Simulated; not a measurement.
Input file for the program: R-PBE/def2-TZVPPD on NH3 (SMILES N) with ghost functions, monomers drawn apart or pushed together. Files ending in .json are basis or fitting sets from the Basis Set Exchange.

Input:
```yaml
crystal:
  periodic: [false, false, false]
  atoms:
    - {symbol: N, position_ang: [0.06952920, 0.16398241, -0.00728442]}
    - {symbol: H, position_ang: [-0.74419316, 0.64333838, 0.35970385]}
    - {symbol: H, position_ang: [0.03778779, -0.79277051, 0.32469213]}
    - {symbol: H, position_ang: [0.89048827, 0.60125531, 0.39447269]}
basis:
  gaussian:
    orbitals: def2-TZVPPD.json
    ghost_atoms:
      - {symbol: Si, position_ang: [-0.04447572, -0.02243510, 5.09436459]}
      - {symbol: H, position_ang: [1.19071925, 0.66525054, 4.65670689]}
      - {symbol: H, position_ang: [-0.07786654, -0.07656307, 6.57370782]}
      - {symbol: H, position_ang: [-0.06429973, -1.39955190, 4.55275382]}
      - {symbol: H, position_ang: [-1.22674736, 0.72049316, 4.60397130]}
hamiltonian:
  xc: {name: PBE}
scf: {lower_state_search: off}
```

It printed:

```
WARN dft: RAYON_NUM_THREADS=1 ignored (pool sized by the plan → 1); use --threads N
Functional definition: PBE
these checks for a lower state are left out or cut short: stability, starts, cluster_reference, orbital_swaps, neighbouring_geometries, increment
integrals: 0.08 GiB planned
866 factors; their error is unknown
mean field: 0.63 GiB planned
mean field evaluation 1: about -1529.5991 eV, gradient 6.7e1 eV
mean field evaluation 2: about -1495.1804 eV, gradient 1.2e2 eV
mean field evaluation 4: about -1537.7839 eV, gradient 2.4e0 eV
mean field evaluation 8: about -1537.7892 eV, gradient 3.0e-2 eV
mean field -1537.78924493 eV, -56.5127124002 hartree, gradient 8.7e-7 eV, S^2 0.000000; 0 other end points of the search recorded, 0 dependent functions left out
reference -1537.78928339 eV, -56.5127138137 hartree; 5, 5 occupied and 199, 199 virtual orbitals, 866 factors
Total energy: -1537.78928339 eV, -56.5127138137 hartree
Checks for a lower state left out: stability, starts, cluster_reference, orbital_swaps, neighbouring_geometries, increment
```

Self-consistency was reached.

Cost: around 0.7 core-seconds (rough).
